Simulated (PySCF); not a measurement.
**SiH2O (SMILES O=[SiH2]): levels of theory compared**

Wanted: a comparison of 5 runs (BCCD(T)/STO-3G, CCSDT(Q)/STO-3G, CCSDTQ/STO-3G, NEVPT2(2,2)/STO-3G, QCISD(T)/STO-3G) of SiH2O. 

The calculation is run with PySCF 2.14.0.

18 further runs of the same task are left out: 8 that didn't finish, 10 set aside as unsound or not needed.

**1. Starting point**

SiH2O: 4 atoms, total charge 0, spin state singlet. SMILES: `O=[SiH2]`. The coordinates come from a PBE0-D4/def2-TZVP relaxation.

Bond lengths: O1–Si2 1.516 Å, Si2–H3 1.485 Å, Si2–H4 1.486 Å. Angles: O1–Si2–H3 124.0°, O1–Si2–H4 124.0°, H3–Si2–H4 111.9°.

**2. A single-point energy at BCCD(T)/STO-3G (run 1)**

Contents of input.py:

```python
# O=[SiH2]
from pyscf import gto, scf, cc
from pyscf.cc.bccd import bccd_kernel_

mol = gto.M(
    atom='O -0.283200 0.413500 1.469500; Si -0.006700 0.009800 0.034900; H 0.439900 -1.346000 -0.376200; H -0.150000 0.922700 -1.128300',
    basis='sto-3g',
    verbose=3,
    charge=0,
    spin=0,
    max_memory=1860,
)

mf = scf.RHF(mol)
mf.conv_tol = 1e-10
mf.kernel()
if not mf.converged:
    mf = mf.newton().run(mf.mo_coeff, mf.mo_occ)

mycc = cc.CCSD(mf, frozen=6).run()
mycc = bccd_kernel_(mycc, diis=True)
e_t = mycc.ccsd_t()
energy = mycc.e_tot + e_t
print('E = %.10f Eh' % energy)
```

Started as:

```bash
$ OMP_NUM_THREADS=1 python input.py
```

What it wrote:

```text
converged SCF energy = -360.506586783617
E(CCSD) = -360.6467163418845  E_corr = -0.1401295582671286
BCCD loop starts.

[... 22 lines left out ...]
CCSD converged
[... 24 lines left out ...]
CCSD converged
[... 23 lines left out ...]
CCSD converged
[... 3 lines left out ...]
******** <class 'pyscf.cc.ccsd.CCSD'> ********
CC2 = 0
CCSD nocc = 6, nmo = 10
frozen orbitals 6
max_cycle = 50
direct = 0
conv_tol = 1e-07
conv_tol_normt = 1e-05
diis_space = 6
diis_start_cycle = 0
diis_start_energy_diff = 1e+09
Init E_corr(CCSD) = -0.145074615422677
cycle = 1  E_corr(CCSD) = -0.145074708155017  dE = -9.27323403e-08  norm(t1,t2) = 1.29288e-05
cycle = 2  E_corr(CCSD) = -0.145074787854348  dE = -7.96993315e-08  norm(t1,t2) = 2.68661e-06
CCSD converged
E(CCSD) = -360.6454010277309  E_corr = -0.1450747878543483
BCC iter:    3  E:    -360.645401027731  dE:   -1.366e-07  |t1|:    8.134e-07
CCSD(T) correction = -0.00711719453744122
E = -360.6525182223 Eh
```

It took 0.68 s on 1 thread of Arm Neoverse V2, shared host; peak memory 0.1 GiB.

**3. A single-point energy at CCSDT(Q)/STO-3G (run 2)**

Contents of input.py:

```python
from pyscf import gto, scf, cc

mol = gto.M(
    atom='''
O     -0.283200     0.413500     1.469500
Si    -0.006700     0.009800     0.034900
H      0.439900    -1.346000    -0.376200
H     -0.150000     0.922700    -1.128300
''',
    spin=0,
    verbose=4,
    max_memory=1860,
    basis='sto-3g',
    charge=0,
)

calc0 = scf.RHF(mol)
calc0.conv_tol = 1e-10
calc0.kernel()
if not calc0.converged:
    calc0 = calc0.newton().run(calc0.mo_coeff, calc0.mo_occ)

mycc = cc.CCSDT(calc0, frozen=6)
mycc.kernel()
e_bracket, e_q = mycc.ccsdt_q()
e_tot = mycc.e_tot + e_q
print('E(%s) = %.9f' % ('CCSDT(Q)', e_tot))
```

Started as:

```bash
$ OMP_NUM_THREADS=1 python input.py
```

What it wrote:

```text
PySCF version 2.14.0

[... 75 lines left out ...]
WARN: A large `blksize` is being used, which may cause large memory consumption
[... 7 lines left out ...]
WARN: A large `blksize_oooo` is being used, which may cause large memory consumption
[... 30 lines left out ...]
RCCSDT converged
[... 5 lines left out ...]
E(CCSDT(Q)) = -360.653613905
```

Wall time 0.86 s (1 thread of Arm Neoverse V2, shared host); peak memory 0.1 GiB.

Runs 3 to 4 aren't shown in full; the table further down has their settings and results.

**4. The energy at QCISD(T)/STO-3G (run 5)**

Contents of input.xyz:

```xyz
4
H2OSi
O     -0.283200     0.413500     1.469500
Si    -0.006700     0.009800     0.034900
H      0.439900    -1.346000    -0.376200
H     -0.150000     0.922700    -1.128300
```

Contents of input.py:

```python
from pyscf import gto, cc

mol = gto.M(
    atom='input.xyz',
    max_memory=1860,
    basis='sto-3g',
    verbose=3,
)

hf = mol.RHF()
hf.conv_tol = 1e-10
hf.kernel()
if not hf.converged:
    hf = hf.newton().run(hf.mo_coeff, hf.mo_occ)

mycc = cc.QCISD(hf, frozen=6)
mycc.kernel()
e_t = mycc.qcisd_t()
etot = mycc.e_tot + e_t
print('E(%s) = %.9f' % ('QCISD(T)', etot))
```

Started as:

```bash
$ OMP_NUM_THREADS=1 python input.py
```

What it wrote:

```text
converged SCF energy = -360.506586783617
E(QCISD) = -360.6501910717027  E_corr = -0.1436042880853999
QCISD(T) correction = -0.00382580737383544
E(QCISD(T)) = -360.654016879
```

It took 0.6 s on 1 thread of Arm Neoverse V2, shared host; peak memory 0.12 GiB.

**5. The series**

| run | level | frozen core orbitals | active selection | energy (Eh) | correlation energy (mEh) | wall time |
| --- | --- | --- | --- | --- | --- | --- |
| 1 | BCCD(T)/STO-3G | 6 | – | -360.652518 | -145.9 | 0.68 s |
| 2 | CCSDT(Q)/STO-3G | 6 | – | -360.653614 | -147.0 | 0.86 s |
| 3 | CCSDTQ/STO-3G | 6 | – | -360.653655 | -147.1 | 3.9 s |
| 4 | NEVPT2(2,2)/STO-3G | – | mp2 natural orbitals | -360.630519 | – | 0.64 s |
| 5 | QCISD(T)/STO-3G | 6 | – | -360.654017 | -147.4 | 0.6 s |

**6. What came out**

| quantity | value |
| --- | --- |
| run 5: total energy | -360.65402 Eh |
| run 5: dipole moment (Hartree–Fock density) | 2.23 D |
| run 5: HOMO energy (Hartree–Fock orbitals) | -7.97 eV |
| run 5: LUMO energy (Hartree–Fock orbitals) | 7.30 eV |
| run 5: HOMO–LUMO gap (Hartree–Fock orbitals) | 15.28 eV |
| run 5: correlation energy (6 core orbitals frozen) | -147.4 mEh |
| run 5: (T) correction | -3.83 mEh |
| run 5: T1 diagnostic | 0.025 |

In runs 1, 2, 3, 4, 5 the basis is minimal, so the values are rough. All runs together took 6.7 s, the longest 3.9 s.
